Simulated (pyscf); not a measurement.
PySCF, gas phase, ωB97X-D3(BJ)/def2-SVP geometries.

Task: For the elementary gas-phase step CH₄ (SMILES C) + Cl–Zr(Cl)(Cl)–Cl (SMILES [Cl][Zr]([Cl])([Cl])[Cl]) → H₃C–Zr(Cl)(Cl)–Cl (SMILES [CH3][Zr]([Cl])([Cl])[Cl]) + HCl (SMILES Cl) (singlet surface; C–H, Cl–Zr broken, C–Zr, Cl–H formed), what barrier and reaction energy does ωB97M-D3(BJ)/def2-TZVP give, measured from the separated reactants?

Result: ΔE‡ = 51.7 kcal/mol, ΔE = +47.3 kcal/mol. Zero-point energy shifts the barrier by -2.0 kcal/mol. It is a four-centre exchange, with an imaginary mode of 295i cm⁻¹. On the product side the descent ends in an adduct with a Cl–Zr contact (not fully relaxed), 6.3 kcal/mol under the separated species and 6.3 kcal/mol under the saddle at ωB97X-D3(BJ)/def2-TZVP. What is counted as broken (Cl–Zr) persists as a longer contact in the product adduct; parting that adduct is a step of its own. This is the saddle that the search found; another between the same sides may lie lower. Elements past Kr carry the def2 core potentials, without spin-orbit coupling.
